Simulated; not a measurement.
The input, for the program:

```yaml
crystal:
  periodic: [false, false, false]
  atoms:
    - {symbol: Si, position_ang: [0.000000, 0.000000, 0.000000]}
    - {symbol: N, position_ang: [0.000000, 0.000000, 1.557600]}
basis:
  gaussian: {orbitals: def2-SVP}
total_charge: 1
correlation: {method: sc_nevpt2, electrons: valence, active_space: {window: {electrons: 2, orbitals: 2}, states: [{multiplicity: 1, weights: [1, 1]}], root: 5}}
```

```sh
$ dft run in.yaml --threads 1 --pin off --events-out ev --progress --plain --max-ram 2393MiB
```

Problem. One thing in this input was set wrong on purpose, beside settings that are merely unusual. What is the gravest fault, and what does the program do?

Solution. Root beyond the states. How the run ends: refused.
```
Error: the active space averages no state 5, counted from zero
```

Cost: the run behind this (2 atoms in its input) lasted 0.03 s of wall time on one thread of Arm Neoverse V1. The host was shared with other jobs. The program was a development build.
